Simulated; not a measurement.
Consider the substitution at a C–C bond: `F/C=C/C(F)F` + H₂S → `F/C=C\S` + `FCF`.

Computed with an electronic-structure code on PBE0-D4/def2-TZVP structures; ΔE is electronic, products minus reactants. CCSD(T)/CBS adds triple-zeta CCSD(T) − MP2 to the extrapolated MP2 energy (def2 sets, frozen cores). This one scheme is used for every species. Double bonds are as drawn, so ΔE can hold a change between cis and trans. Each species was taken in one conformer, which may not be the lowest.

```tsv
level	ΔE (kJ/mol)
CCSD(T)/def2-SVP	33.5
HF/def2-TZVPP	26.9
```

Task: What does CCSD(T)/CBS give? (Best estimate.)

Result: the program gave: +19.8 kJ/mol. The listed levels differ from it by 13.7, 7.1 kJ/mol.

Largest T1 diagnostic among the species: 0.013.

From BLYP to BHLYP (50 % exact exchange), in def2-TZVPP and without D4, ΔE moves by +9.1 kJ/mol. Leaving LDA and LC-ωPBE aside and taking each functional with its dispersion term where it has one, the values, not all of them listed here, spread over 13.5 kJ/mol, from revPBE-D4 to ωB97M-V. LDA lies +8.0 kJ/mol from PBE without D4. At CCSD(T), def2-SVP lies +13.6 kJ/mol from the extrapolated value and def2-TZVPP +2.8 kJ/mol.

CCSD(T)/CBS has its own doubt, a few kJ/mol and more with outer-core shells, so smaller differences from it don't rank the levels.

Wall times of runs on species here (3 to 9 atoms): revPBE-D4/def2-TZVPP single point (4 runs), 0.15 to 1.4 s each; PBE0-D4/def2-TZVP vibrational analysis (4 runs), 2.9 to 81 s each. They ran on 2 to 4 threads of Arm Neoverse V2 (where recorded). Some hosts were shared, so the times are rough. The program was a development build.
